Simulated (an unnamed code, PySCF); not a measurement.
Wanted: the gas-phase enthalpy of formation of C=CC[SiH2]CC=C [bis(prop-2-enyl)silane] at 298 K. Reaction (SMILES): C=CC[SiH2]CC=C + 4 C (CH4) + [SiH4] (SiH4) → 2 C=C (C2H4) [ethene] + 2 CC (C2H6) [ethane] + 2 C[SiH3] [methylsilane]; bond separation energy.

Geometries: B3LYP-D3(BJ)/def2-TZVP minima from the unnamed code, one conformer each, not searched for the lowest. Correlated levels leave the core frozen unless marked. Open shells are spin-unrestricted. Spin-orbit coupling is left out. Non-relativistic. Basis-set limits of correlation are two-point, X^-3; Hartree-Fock from the larger set. The bracket is a focal-point correction in the basis named. Thermal terms are rigid-rotor harmonic-oscillator values from B3LYP-D3(BJ) frequencies (unnamed code or PySCF) at 298.15 K and 1 atm. 1 Eh = 627.5095 kcal/mol. PBE is always shown; the other two functionals were drawn at random. The atomisation route leaves out scalar relativity and anharmonic zero-point terms, the atoms' spin-orbit terms, and in the frozen-core level the core correlation. Atomic data: G2/97 table in ASE, which holds older values for B and Si.

Tabulated enthalpies of formation of the partners: C (CH4) -17.8 kcal/mol, ATcT 1.112; C=C (C2H4) 12.6 kcal/mol, ATcT 1.112; CC (C2H6) -20.0 kcal/mol, ATcT 1.112; C[SiH3] -7.0 kcal/mol, G2/97 table; [SiH4] (SiH4) 8.2 kcal/mol, G2/97 table. G2/97 and CRC values are older and not checked against later work.

```json
[
 {"level": "PBE/def2-TZVPD (unnamed code)", "computed ΔH of the reaction (kcal/mol)": "12.8", "ΔHf by atomisation and measured atoms (kcal/mol)": "0.4"},
 {"level": "r2SCAN-D4/def2-TZVPD (unnamed code + dftd4)", "computed ΔH of the reaction (kcal/mol)": "15.4", "ΔHf by atomisation and measured atoms (kcal/mol)": "19.4"},
 {"level": "B3LYP-D3(BJ)/def2-TZVPD (unnamed code + dftd3)", "computed ΔH of the reaction (kcal/mol)": "14.5", "ΔHf by atomisation and measured atoms (kcal/mol)": "18.6"},
 {"level": "RI-MP2/CBS(cc-pV(T+d)Z,cc-pV(Q+d)Z)+[CCSD(T)-MP2]/cc-pV(T+d)Z (unnamed code)", "computed ΔH of the reaction (kcal/mol)": "13.3", "ΔHf by atomisation and measured atoms (kcal/mol)": "22.8"}
]
```

Q: Derive ΔHf from the reaction at each level, and compare how far the levels part by the two routes.

A: 
The partners sum to 34.2 kcal/mol (products minus other reactants), so ΔHf = (34.2 - ΔH):
- PBE/def2-TZVPD: 21.4
- r2SCAN-D4/def2-TZVPD: 18.8
- B3LYP-D3(BJ)/def2-TZVPD: 19.7
- RI-MP2/CBS(cc-pV(T+d)Z,cc-pV(Q+d)Z)+[CCSD(T)-MP2]/cc-pV(T+d)Z: 20.9
All levels span 2.6 kcal/mol by the reaction and 22.4 by atomisation; without PBE they span 2.1 and 4.2. The target has no sound value in the tables used.
